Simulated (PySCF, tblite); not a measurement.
# C3H3N3: changes of charge, part 3 of 3

tblite 0.8.0 and PySCF 2.14.0. Atoms count from 0. Earlier steps stand in the parts before.

## (22) Harmonic vibrations (C₃H₃N₃− (doublet), [CH]1N=CN=C[N-]1): PBE0-D3(BJ)/ma-def2-SVP

The job: settings as JSON, then the geometry in Å.

```
{"job": {"xc": "PBE0", "basis": "ma-def2-SVP", "d3": "d3bj", "grid": 2, "kind": "hessian"}, "charge": -1, "multiplicity": 2}
C      1.233657    -0.545050     0.073983
N      0.129681    -1.387771    -0.071000
C     -1.020834    -0.724675    -0.095445
N     -1.235238     0.579381    -0.001317
C     -0.056227     1.314341     0.144818
N      1.158765     0.774702     0.181677
H      2.223122    -1.015827     0.100478
H     -1.926232    -1.348753    -0.210135
H     -0.148667     2.402487     0.232442
```

Log:

```text
coarse grid: 8304 points
cycle   1  E = -279.7606756036  dE =  9.561e-01  |g| = 3.319e-01  |ddm| = 2.754e+00
cycle   2  E = -279.7222771531  dE =  3.840e-02  |g| = 4.716e-01  |ddm| = 1.480e+00
cycle   3  E = -279.8243419914  dE = -1.021e-01  |g| = 3.416e-02  |ddm| = 8.566e-01
cycle   4  E = -279.8248425860  dE = -5.006e-04  |g| = 2.101e-02  |ddm| = 8.179e-02
cycle   5  E = -279.8250609587  dE = -2.184e-04  |g| = 1.030e-02  |ddm| = 3.873e-02
cycle   6  E = -279.8251267860  dE = -6.583e-05  |g| = 4.209e-03  |ddm| = 1.873e-02
cycle   7  E = -279.8251403012  dE = -1.352e-05  |g| = 2.263e-03  |ddm| = 1.034e-02
cycle   8  E = -279.8251439343  dE = -3.633e-06  |g| = 1.579e-03  |ddm| = 6.395e-03
final grid: 82720 points
cycle   9  E = -279.8550445230  dE = -1.512e-05  |g| = 5.558e-03  |ddm| = 3.891e-02
cycle  10  E = -279.8550146730  dE =  2.985e-05  |g| = 9.626e-03  |ddm| = 2.282e-02
cycle  11  E = -279.8550593857  dE = -4.471e-05  |g| = 1.736e-03  |ddm| = 1.399e-02
cycle  12  E = -279.8550609200  dE = -1.534e-06  |g| = 2.436e-04  |ddm| = 2.860e-03
cycle  13  E = -279.8550609482  dE = -2.826e-08  |g| = 1.537e-04  |ddm| = 8.121e-04
cycle  14  E = -279.8550609637  dE = -1.551e-08  |g| = 4.520e-05  |ddm| = 6.670e-04
cycle  15  E = -279.8550609667  dE = -2.948e-09  |g| = 3.045e-05  |ddm| = 4.101e-04
cycle  16  E = -279.8550609681  dE = -1.383e-09  |g| = 1.178e-05  |ddm| = 2.530e-04
cycle  17  E = -279.8550609684  dE = -3.546e-10  |g| = 3.524e-06  |ddm| = 1.286e-04
cycle  18  E = -279.8550609685  dE = -4.434e-11  |g| = 2.920e-06  |ddm| = 3.759e-05
converged SCF energy = -279.8550609685

mode    cm-1
  1    -175.2
  2     183.3
  3     395.0
  4     622.9
  5     649.9
  6     653.4
  7     692.4
  8     704.5
  9     994.3
 10     997.2
 11    1053.2
 12    1126.3
 13    1199.8
 14    1338.5
 15    1379.5
 16    1410.9
 17    1474.9
 18    1530.4
 19    3056.7
 20    3154.4
 21    3170.8
ZPE 155.297  H(298)-E 171.311  G(298)-E 81.085 kJ/mol  S 302.62 J/(mol K)
```

It took 3 min on 1 thread of AMD EPYC 9R45, shared host; peak memory 2 GiB.

Zero-point energy 155.30 kJ/mol (xTB gave 151.31). The log holds an imaginary mode, so this geometry is no minimum and the value is not that of one.

## (23) Single point (C3H3N3): wB97X-D3(BJ)/ma-def2-TZVP

Geometry: PBE0-D3(BJ)/ma-def2-SVP, that of another charge or spin state.

Settings changed since step 22:

```diff
@@ -1,2 +1,2 @@
-{"job": {"xc": "PBE0", "basis": "ma-def2-SVP", "d3": "d3bj", "grid": 2, "kind": "hessian"}, "charge": -1, "multiplicity": 2}
+{"job": {"kind": "sp", "xc": "wB97X", "basis": "ma-def2-TZVP", "d3": "d3bj", "grid": 2}, "charge": 0, "multiplicity": 1}
 C      1.233657    -0.545050     0.073983
```

Log:

```text
coarse grid: 8304 points
cycle   1  E = -280.4909074121  dE =  1.176e+00  |g| = 5.891e-01  |ddm| = 2.445e+00
cycle   2  E = -280.5150499996  dE = -2.414e-02  |g| = 5.757e-01  |ddm| = 7.977e-01
cycle   3  E = -280.5753180330  dE = -6.027e-02  |g| = 4.742e-02  |ddm| = 2.954e-01
cycle   4  E = -280.5758772260  dE = -5.592e-04  |g| = 3.219e-02  |ddm| = 7.745e-02
cycle   5  E = -280.5761139027  dE = -2.367e-04  |g| = 1.143e-02  |ddm| = 3.247e-02
cycle   6  E = -280.5761492935  dE = -3.539e-05  |g| = 3.887e-03  |ddm| = 1.234e-02
cycle   7  E = -280.5761558597  dE = -6.566e-06  |g| = 1.402e-03  |ddm| = 5.289e-03
final grid: 82720 points
cycle   8  E = -280.5561808610  dE = -4.343e-05  |g| = 2.246e-03  |ddm| = 4.839e-02
cycle   9  E = -280.5561816947  dE = -8.337e-07  |g| = 1.475e-03  |ddm| = 3.892e-03
cycle  10  E = -280.5561821320  dE = -4.373e-07  |g| = 5.266e-04  |ddm| = 1.235e-03
cycle  11  E = -280.5561822010  dE = -6.898e-08  |g| = 2.010e-04  |ddm| = 4.816e-04
cycle  12  E = -280.5561822102  dE = -9.243e-09  |g| = 3.884e-05  |ddm| = 1.521e-04
converged SCF energy = -280.5561822102
```

Wall time 6.6 s (1 thread of AMD EPYC 9R45, shared host); peak memory 0.71 GiB.

## (24) Single point (C3H3N3− (doublet), [CH]1N=CN=C[N-]1): wB97X-D3(BJ)/ma-def2-TZVP

Geometry: PBE0-D3(BJ)/ma-def2-SVP.

Settings changed since step 23:

```diff
@@ -1,2 +1,2 @@
-{"job": {"kind": "sp", "xc": "wB97X", "basis": "ma-def2-TZVP", "d3": "d3bj", "grid": 2}, "charge": 0, "multiplicity": 1}
+{"job": {"kind": "sp", "xc": "wB97X", "basis": "ma-def2-TZVP", "d3": "d3bj", "grid": 2}, "charge": -1, "multiplicity": 2}
 C      1.233657    -0.545050     0.073983
```

Log:

```text
final grid: 82720 points
cycle   1  E = -280.5448198343  dE = -1.854e-02  |g| = 1.769e-01  |ddm| = 5.567e-01
cycle   2  E = -280.5507720269  dE = -5.952e-03  |g| = 1.446e-01  |ddm| = 4.526e-01
cycle   3  E = -280.5596890115  dE = -8.917e-03  |g| = 1.587e-02  |ddm| = 1.133e-01
cycle   4  E = -280.5598904506  dE = -2.014e-04  |g| = 7.829e-03  |ddm| = 4.015e-02
cycle   5  E = -280.5600378016  dE = -1.474e-04  |g| = 3.548e-03  |ddm| = 6.927e-02
cycle   6  E = -280.5600637780  dE = -2.598e-05  |g| = 1.832e-03  |ddm| = 2.629e-02
cycle   7  E = -280.5600700003  dE = -6.222e-06  |g| = 7.624e-04  |ddm| = 1.029e-02
cycle   8  E = -280.5600716491  dE = -1.649e-06  |g| = 3.670e-04  |ddm| = 3.313e-03
cycle   9  E = -280.5600720403  dE = -3.912e-07  |g| = 2.819e-04  |ddm| = 1.280e-03
cycle  10  E = -280.5600721760  dE = -1.356e-07  |g| = 1.344e-04  |ddm| = 6.546e-04
cycle  11  E = -280.5600722351  dE = -5.918e-08  |g| = 6.893e-05  |ddm| = 6.553e-04
cycle  12  E = -280.5600722391  dE = -4.020e-09  |g| = 2.040e-05  |ddm| = 1.070e-04
converged SCF energy = -280.5600722391
```

Wall time 15 s (1 thread of AMD EPYC 9R45, shared host); peak memory 0.79 GiB.

## (25) Single point (C₃H₃N₃− (doublet), [CH]1N=CN=C[N-]1): wB97X-D3(BJ)/ma-def2-TZVP in acetonitrile

Geometry: PBE0-D3(BJ)/ma-def2-SVP.

Settings changed since step 24:

```diff
@@ -1,2 +1,2 @@
-{"job": {"kind": "sp", "xc": "wB97X", "basis": "ma-def2-TZVP", "d3": "d3bj", "grid": 2}, "charge": -1, "multiplicity": 2}
+{"job": {"kind": "sp", "xc": "wB97X", "basis": "ma-def2-TZVP", "d3": "d3bj", "grid": 2, "solvent": "acetonitrile"}, "charge": -1, "multiplicity": 2}
 C      1.233657    -0.545050     0.073983
```

Log:

```text
final grid: 82720 points
cycle   1  E = -280.6516879198  dE = -1.841e-03  |g| = 1.735e-02  |ddm| = 2.803e-01
cycle   2  E = -280.6519100868  dE = -2.222e-04  |g| = 1.160e-02  |ddm| = 8.673e-02
cycle   3  E = -280.6519824365  dE = -7.235e-05  |g| = 3.574e-03  |ddm| = 2.201e-02
cycle   4  E = -280.6520031549  dE = -2.072e-05  |g| = 1.425e-03  |ddm| = 2.384e-02
cycle   5  E = -280.6520070702  dE = -3.915e-06  |g| = 7.131e-04  |ddm| = 6.179e-03
cycle   6  E = -280.6520087729  dE = -1.703e-06  |g| = 3.295e-04  |ddm| = 2.786e-03
cycle   7  E = -280.6520091621  dE = -3.891e-07  |g| = 1.970e-04  |ddm| = 1.217e-03
cycle   8  E = -280.6520092318  dE = -6.974e-08  |g| = 1.008e-04  |ddm| = 3.937e-04
cycle   9  E = -280.6520092592  dE = -2.742e-08  |g| = 2.892e-05  |ddm| = 3.614e-04
cycle  10  E = -280.6520092622  dE = -2.995e-09  |g| = 1.547e-05  |ddm| = 1.125e-04
converged SCF energy = -280.6520092622
```

Run time: 12 s. Hardware: 1 thread of AMD EPYC 9R45, shared host; peak memory 0.81 GiB.

## (26) Changes of charge: wB97X-D3(BJ)/ma-def2-TZVP

This step combines the energies above: geometries from PBE0-D3(BJ)/ma-def2-SVP, zero-point and thermal terms from PBE0-D3(BJ)/ma-def2-SVP.

The job: settings as JSON, then the geometry in Å.

```
{"job": {"kind": "rx", "dirs": [1, -1], "geom": {"xc": "PBE0", "basis": "ma-def2-SVP", "d3": "d3bj", "grid": 1}, "hess": 1, "level": {"xc": "wB97X", "basis": "ma-def2-TZVP", "d3": "d3bj", "solvents": ["acetonitrile"]}}, "charge": 0, "multiplicity": 1}
C      1.175624    -0.541279     0.071584
N      0.130904    -1.353291    -0.060304
C     -1.048434    -0.739436    -0.085122
N     -1.234757     0.573778     0.009454
C     -0.118073     1.283966     0.138867
N      1.113029     0.782898     0.175947
H      2.170389    -1.001555     0.096377
H     -1.940559    -1.367724    -0.192204
H     -0.220933     2.372379     0.221744
```

Output (the driver's rows laid out field by field):

```text
ionisation and electron attachment, wB97X-D3(BJ)/ma-def2-TZVP // PBE0-D3(BJ)/ma-def2-SVP

row 1
  change                  oxidation
  charge                  1
  multiplicity            2
  vertical_ev             10.6284
  vertical_s2             0.76
  formula                 C3H3N3
  smiles                  C1=NC=[N+]C=N1
  kept                    yes
  pieces                  1
  point_group             C2v
  adiabatic_electronic_ev 10.1837
  adiabatic_ev            10.1154
  free_energy_ev          10.066
  s2                      0.76
  bonds_moved             1 2 1.33 1.32; 3 4 1.33 1.321; 0 1 1.33 1.321; 2 3 1.33 1.321
  spin_on                 1 N 0.52; 3 N 0.516
  charge_moved            1 N 0.258; 3 N 0.256; 5 N 0.109
  vertical_back_ev        9.6139
  relaxation_parent_ev    0.5699
  relaxation_ion_ev       0.4447
  reorganisation_ev       1.0146
  solution                solvent acetonitrile, absolute_potential_v 7.6755, solvation_parent_kj -24.79, solvation_ion_kj -255.44

row 2
  change                  reduction
  charge                  -1
  multiplicity            2
  vertical_ev             -0.3542
  vertical_s2             0.768
  formula                 C3H3N3
  smiles                  [CH]1N=CN=C[N-]1
  kept                    yes
  pieces                  1
  point_group             C2v
  faults                  imaginary_mode
  adiabatic_electronic_ev -0.12
  adiabatic_ev            0.0675
  free_energy_ev          0.1388
  s2                      0.77
  bonds_moved             3 4 1.33 1.397; 0 1 1.33 1.396; 2 7 1.096 1.106
  spin_on                 4 C 0.413; 0 C 0.383; 1 N 0.221; 3 N 0.204
  charge_moved            4 C -0.209; 0 C -0.197; 1 N -0.19; 3 N -0.181
  vertical_back_ev        0.1059
  relaxation_parent_ev    0.2258
  relaxation_ion_ev       0.2342
  reorganisation_ev       0.46
  solution                solvent acetonitrile, absolute_potential_v 2.3836, solvation_parent_kj -24.79, solvation_ion_kj -241.38
```

It took 15 min on 1 thread of AMD EPYC 9R45, shared host; peak memory 0.81 GiB.

Energy taken up on oxidation, or given off on reduction (eV; adiabatic with zero-point energy):

```csv
change,product,vertical,adiabatic,free energy,reorganisation,⟨S²⟩
oxidation (multiplicity 2),C1=NC=[N+]C=N1,10.63,10.12,10.07,1.01,0.76
reduction (multiplicity 2),[CH]1N=CN=C[N-]1,-0.35,0.07,0.14,0.46,0.77
```

On oxidation to multiplicity 2 charge changes most on N1 (+0.26 e), N3 (+0.26 e), N5 (+0.11 e); the spin sits on N1 (0.52), N3 (0.52); the bond N1–C2 goes from 1.330 to 1.320 Å; the absolute potential is 7.68 V in acetonitrile.

On reduction to multiplicity 2 charge changes most on C4 (-0.21 e), C0 (-0.20 e), N1 (-0.19 e); the spin sits on C4 (0.41), C0 (0.38), N1 (0.22); the bond N3–C4 goes from 1.330 to 1.397 Å; the absolute potential is 2.38 V in acetonitrile.

The driver flags rows whose values are rough: an imaginary mode (reduction).

## (27) Results

This closing draws on all 3 parts.

```
                                     quantity                                                                 value
    strongest single infrared mode (GFN2-xTB)                                                 1554 cm⁻¹, 213 km/mol
                 zero-point energy (GFN2-xTB)                                                         38.9 kcal/mol
                                  point group                                                                   D3h
         rotational constants (main isotopes)                                                  6.50, 6.50, 3.25 GHz
ionisation energy (wB97X-D3(BJ)/ma-def2-TZVP)                                 vertical 10.63 eV, adiabatic 10.12 eV
electron affinity (wB97X-D3(BJ)/ma-def2-TZVP)  vertical -0.35 eV, adiabatic 0.07 eV (unbound at the start geometry)
```

**Reading.** All 21 modes are real, so the xTB geometry is a minimum. GFN2-xTB is a fitted tight-binding method: band positions and strengths are rough. Its intensities can rank the bands wrongly. The optimisation took 2 steps and gained 0.020 eV; among the close pairs (by a distance rule), C4–H8 changed most, from 1.083 to 1.096 Å (PBE0/ma-def2-SVP). At wB97X-D3(BJ)/ma-def2-TZVP, relaxation with the zero-point term after oxidation moves the energy taken up from 10.63 eV (vertical) to 10.12 eV (adiabatic, with zero-point energy). At wB97X-D3(BJ)/ma-def2-TZVP, relaxation with the zero-point term after reduction moves the energy given off from -0.35 eV (vertical) to 0.07 eV (adiabatic, with zero-point energy). The driver flags rows whose values are rough: an imaginary mode (reduction).
